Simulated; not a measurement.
Input file:

```yaml
crystal:
  periodic: [false, false, false]
  atoms:
    - {symbol: C, position_ang: [0.000000, 0.000000, 0.000000]}
    - {symbol: Li, position_ang: [0.000000, 0.000000, 2.280000]}
basis:
  gaussian: {orbitals: def2-SVP}
magnetization: {spin_polarized: false, initial_magnetization: 3}
hamiltonian: {xc: {name: PBE}}
correlation: {method: ccsdtqp, electrons: valence, diis_vectors: 2}
```

```sh
$ dft run in.yaml --threads 1 --pin off --events-out ev --progress --plain --max-ram 2393MiB
```

Question: One thing in this input was set wrong on purpose, beside settings that are merely unusual. What is the gravest fault, and what does the program do?

Answer: A method name that the input doesn't accept. How the run ends: refused.
```
Error: YAML parse error: error: line 10 column 23: unknown variant `ccsdtqp`, expected one of mp2, rpa, ccsd, ccsd_t, bccd, bccd_t, ccsdt, ccsdt_q, ccsdt_q_b, ccsdtq, fci, sc_nevpt2, fic_nevpt4_sd, fic_mrcisd_q, fic_mrcisd_q_relaxed
  --> <input>:10:23
   |
 8 | magnetization: {spin_polarized: false, initial_magnetization: 3}
 9 | hamiltonian: {xc: {name: PBE}}
10 | correlation: {method: ccsdtqp, electrons: valence, diis_vectors: 2}
   |                       ^ unknown variant `ccsdtqp`, expected one of mp2, rpa, ccsd, ccsd_t, bccd, bccd_t, ccsdt, ccsdt_q, ccsdt_q_b, ccsdtq, fci, sc_nevpt2, fic_nevpt4_sd, fic_mrcisd_q, fic_mrcisd_q_relaxed
```

Time and hardware: the CCSD(T)/def2-SVP run behind this (2 atoms in its input) lasted 0.03 s of wall time on one thread of Arm Neoverse V1. The host was shared, so the time is rough. The program was a development build.
